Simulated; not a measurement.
## Counterpoise correction, worked out

The pair of HCN (SMILES C#N, atoms 1–3) and CS₂ (SMILES S=C=S, atoms 4–6), both closed shells, in one local arrangement (a lower one may exist), relaxed at PBE0-D4/def2-TZVP:

```
6
angstrom
C -0.1458 0.0447 -1.7609
N 0.2629 1.1141 -1.8077
H -0.5259 -0.9526 -1.7072
S -0.4330 -1.5020 1.6062
C 0.1377 -0.0660 1.7625
S 0.7042 1.3618 1.9071
```

Program: an electronic-structure code. Basis: def2-TZVPPD. Cores are frozen in the correlated methods.

MP2 total energies in eV:

| system | geometry | basis functions | energy |
| --- | --- | --- | --- |
| pair | pair | all | -25217.21065 |
| HCN | as in the pair | all (partner as ghosts) | -2537.64312 |
| CS₂ | as in the pair | all (partner as ghosts) | -22679.49117 |
| HCN | as in the pair | its own | -2537.63724 |
| CS₂ | as in the pair | its own | -22679.47953 |
| HCN | free (PBE0-D4 minimum) | its own | -2537.63690 |
| CS₂ | free (PBE0-D4 minimum) | its own | -22679.48130 |

Work out the interaction energy with and without the counterpoise correction, the superposition error, and the binding energy from the relaxed fragments.

Without correction: -25217.21065 − (-2537.63724) − (-22679.47953) = -0.09388 eV.
With correction (each fragment in the whole basis): -25217.21065 − (-2537.64312) − (-22679.49117) = -0.07636 eV = -1.76 kcal/mol.
The superposition error is the difference, 0.01752 eV, 19 % of the uncorrected value: each fragment borrows its partner's functions.
Deformation from the free shapes: -0.00034 eV for HCN and 0.00177 eV for CS₂ (a small negative value is possible, since the free shapes are minima of another method).
Binding energy from relaxed fragments: -0.07636 + (-0.00034) + 0.00177 = -0.07493 eV = -1.73 kcal/mol (electronic, without zero-point energy; negative means bound). For comparison, the corrected interaction energy by CCSD(T) at an estimated basis limit (MP2 extrapolated from triple and quadruple zeta, plus CCSD(T) − MP2 in triple zeta) is -0.066 eV.

The T1 diagnostic stays at or below 0.021.

For scale, one of the runs: CCSD(T)/def2-TZVPPD, 230 basis functions, launched by `dft run in.yaml --threads 4 --pin off --events-out ev --progress --plain --max-ram 9574MiB`. The run took 98 s on 4 CPU threads of an Arm Neoverse V1 (shared host), with 3.8 GiB of host memory at its peak.
